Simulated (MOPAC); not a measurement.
**C3H3FS (SMILES FCC=C=S): PM6-D3H4X**

Wanted: a structure relaxation of C3H3FS. 

The calculation is run with MOPAC 23.2.5.

## (1) Starting point

C3H3FS has 8 atoms, charge 0, and is taken as a singlet. SMILES: `FCC=C=S`. All atoms were displaced at random from a relaxed shape. The run starts from this shape.

Bond lengths: F1–C2 1.340 Å, C2–C3 1.450 Å, C3–C4 1.256 Å, C4–S5 1.521 Å, C2–H6 1.083 Å, C2–H7 1.147 Å, C3–H8 1.114 Å. Angles: F1–C2–C3 113.7°, C2–C3–C4 131.3°, C3–C4–S5 162.7°, F1–C2–H6 105.1°, F1–C2–H7 107.0°, C3–C2–H6 111.1°, C3–C2–H7 111.0°, C2–C3–H8 116.0°, C4–C3–H8 112.7°, H6–C2–H7 108.6°.

## (2) A structure relaxation at PM6-D3H4X

The input, calc.mop:

```
BFGS GNORM=0.5 CYCLES=300 PM6-D3H4X AUX(PRECISION=6) THREADS=1
PM6-D3H4X optimise
FCC=C=S
F     0.000000  0    0.000000  0    0.000000  0   0   0   0
C     1.339713  1    0.000000  0    0.000000  0   1   0   0
C     1.449532  1  113.693200  1    0.000000  0   2   1   0
C     1.256226  1  131.272670  1  116.409780  1   3   2   1
S     1.521128  1  162.674460  1  -24.499870  1   4   3   2
H     1.083104  1  105.138620  1 -121.690140  1   2   1   3
H     1.147281  1  108.569860  1  114.263140  1   2   6   1
H     1.113900  1  112.669060  1  152.927020  1   3   4   5
```

Started as:

```bash
$ mopac calc.mop
```

calc.out:

```text
MOPAC v23.2.5
PM6-D3H4X CALCULATION RESULTS
[...]
 *  GNORM      - EXIT WHEN GRADIENT NORM DROPS BELOW 0.500
[...]
           Empirical Formula: C3 H3 F S  =     8 atoms
      MOLECULAR POINT GROUP   :   C1
[...]
 CYCLE:     1 TIME:   0.008 TIME LEFT:  2.00D  GRAD.:    94.452 HEAT:  1.878364
[...]
 CYCLE:    32 TIME:   0.008 TIME LEFT:  2.00D  GRAD.:     1.377 HEAT: -2.577393
[...]
     SCF FIELD WAS ACHIEVED
[...]
          FINAL HEAT OF FORMATION =         -2.57724 KCAL/MOL =     -10.78317 KJ/MOL
          COSMO AREA              =        121.24 SQUARE ANGSTROMS
          COSMO VOLUME            =        105.61 CUBIC ANGSTROMS
          GRADIENT NORM           =          1.37971          =       0.48780 PER ATOM
          IONIZATION POTENTIAL    =          8.949076 EV
          HOMO LUMO ENERGIES (EV) =         -8.949 -1.204
          NO. OF FILLED LEVELS    =         14
          MOLECULAR WEIGHT        =         90.1151         POINT GROUP:  C1
[...]
                             CARTESIAN COORDINATES
   1    F        0.000000000     0.000000000     0.000000000
   2    C        1.375303827     0.000000000     0.000000000
   3    C        1.851577255     1.419533050     0.000000000
   4    C        2.570070116     1.929357882     0.986853705
   5    S        3.394620502     2.514381945     2.119541065
   6    H        1.687617819    -0.522234333    -0.937007891
   7    H        1.682494278    -0.557263557     0.915829094
   8    H        1.561046657     2.036074031    -0.856321394
           Empirical Formula: C3 H3 F S  =     8 atoms
      MOLECULAR POINT GROUP   :   C1
[...]
              NET ATOMIC CHARGES AND DIPOLE CONTRIBUTIONS
  ATOM NO.   TYPE          CHARGE      No. of ELECS.   s-Pop       p-Pop       d-Pop
    1          F          -0.188932        7.1889     1.97307     5.21586
    2          C          -0.009929        4.0099     1.11552     2.89441
    3          C          -0.369054        4.3691     1.10225     3.26681
    4          C           0.164069        3.8359     1.16373     2.67220
    5          S          -0.075993        6.0760     1.94735     3.97804     0.15060
    6          H           0.138856        0.8611     0.86114
    7          H           0.134572        0.8654     0.86543
    8          H           0.206411        0.7936     0.79359
 DIPOLE           X         Y         Z       TOTAL
 POINT-CHG.     1.199    -0.604    -0.878     1.604
 HYBRID         0.315     0.519     0.741     0.958
 SUM            1.514    -0.085    -0.137     1.523
[...]
 * JOB ENDED NORMALLY *
[...]
```

Run time: 0.3 s. Hardware: 1 thread of Arm Neoverse N1, shared host.

Step by step:

| step | energy from the first frame kept (eV) |
| --- | --- |
| 0 | 0.0000 |
| 2 | -0.1707 |
| 4 | -0.1804 |
| 6 | -0.1921 |
| 8 | -0.1931 |
| 10 | -0.1931 |
| 12 | -0.1932 |
| 14 | -0.1932 |
| 16 | -0.1932 |
| 18 | -0.1932 |
| 20 | -0.1932 |
| 22 | -0.1932 |
| 24 | -0.1932 |
| 26 | -0.1932 |
| 28 | -0.1932 |
| 30 | -0.1932 |
| 31 | -0.1932 |

After the run. Bond lengths: F1–C2 1.375 Å, C2–C3 1.497 Å, C3–C4 1.323 Å, C4–S5 1.518 Å, C2–H6 1.117 Å, C2–H7 1.115 Å, C3–H8 1.094 Å. Angles: F1–C2–C3 108.5°, C2–C3–C4 122.6°, C3–C4–S5 180.0°, F1–C2–H6 106.2°, F1–C2–H7 106.0°, C3–C2–H6 110.7°, C3–C2–H7 112.7°, C2–C3–H8 116.7°, C4–C3–H8 120.7°, H6–C2–H7 112.2°.

## (3) Summary of results

At PM6-D3H4X:

| quantity | value |
| --- | --- |
| dipole moment | 1.52 D |
| HOMO energy | -8.95 eV |
| LUMO energy | -1.20 eV |
| HOMO–LUMO gap | 7.75 eV |
| heat of formation | -2.6 kcal/mol |

At the final geometry: Bond lengths: F1–C2 1.375 Å, C2–C3 1.497 Å, C3–C4 1.323 Å, C4–S5 1.518 Å, C2–H6 1.117 Å, C2–H7 1.115 Å, C3–H8 1.094 Å. Angles: F1–C2–C3 108.5°, C2–C3–C4 122.6°, C3–C4–S5 180.0°, F1–C2–H6 106.2°, F1–C2–H7 106.0°, C3–C2–H6 110.7°, C3–C2–H7 112.7°, C2–C3–H8 116.7°, C4–C3–H8 120.7°, H6–C2–H7 112.2°. The optimisation stopped short of its gradient threshold. The optimisation took 31 steps and changed the energy by -0.193 eV.
